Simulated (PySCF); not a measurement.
C₃H₈, triplet, at the geometry of the source list (a higher spin typed on purpose: for a closed-shell molecule this is an excited state). Base run: HF/cc-pVDZ (PySCF).

PySCF was given this input:
```python
from pyscf import gto, scf

mol = gto.Mole()
mol.atom = '''
    C     1.12840000    0.51630000   -0.31860000
    C     0.13190000   -0.60600000   -0.05960000
    C    -1.22700000   -0.06370000    0.36310000
    H     2.09270000    0.11340000   -0.61920000
    H     0.76850000    1.17070000   -1.10960000
    H     1.27120000    1.11390000    0.57910000
    H     0.52000000   -1.26200000    0.72310000
    H     0.01720000   -1.20520000   -0.96590000
    H    -1.92660000   -0.87630000    0.54410000
    H    -1.13690000    0.52100000    1.27610000
    H    -1.63960000    0.57770000   -0.41260000
'''
mol.basis = 'cc-pvdz'
mol.spin = 2
mol.verbose = 4
mol.build()

mf = scf.UHF(mol)
mf.kernel()
```

Variants of this job, named by their change:

```json
[
 {"change": "base", "ΔE vs base (mEh)": "0.000", "fitting functions": "-", "dipole (D)": "2.33"},
 {"change": "auxbasis = autoaux", "ΔE vs base (mEh)": "0.087", "fitting functions": "533", "dipole (D)": "2.33"},
 {"change": "auxbasis = cc-pvqz-jkfit", "ΔE vs base (mEh)": "0.002", "fitting functions": "726", "dipole (D)": "2.33"},
 {"change": "auxbasis = even-tempered beta=3.0", "ΔE vs base (mEh)": "-0.212", "fitting functions": "374", "dipole (D)": "2.34"},
 {"change": "auxbasis = def2-svp-ri", "ΔE vs base (mEh)": "-1.964", "fitting functions": "256", "dipole (D)": "2.33"},
 {"change": "auxbasis = even-tempered beta=1.6", "ΔE vs base (mEh)": "0.021", "fitting functions": "811", "dipole (D)": "2.33"},
 {"change": "auxbasis = even-tempered beta=2.0", "ΔE vs base (mEh)": "0.070", "fitting functions": "552", "dipole (D)": "2.33"},
 {"change": "auxbasis = cc-pvtz-jkfit", "ΔE vs base (mEh)": "-0.007", "fitting functions": "477", "dipole (D)": "2.33"},
 {"change": "auxbasis = cc-pvdz-jkfit", "ΔE vs base (mEh)": "-0.015", "fitting functions": "394", "dipole (D)": "2.33"},
 {"change": "exchange = seminumerical (SGX) (with mf = sgx.sgx_fit(mf, auxbasis='def2-universal-jfit'); with mf.with_df.dfj = True)", "ΔE vs base (mEh)": "-0.387", "fitting functions": "235", "dipole (D)": "2.32"}
]
```

A fitting set is made for a task (jfit for Coulomb, jkfit for Coulomb and exchange, ri for correlation) and for a family of orbital bases.

Open shells are given as the SCF converged; they aren't shown to be the lowest states, and a large step between rows can be another state.
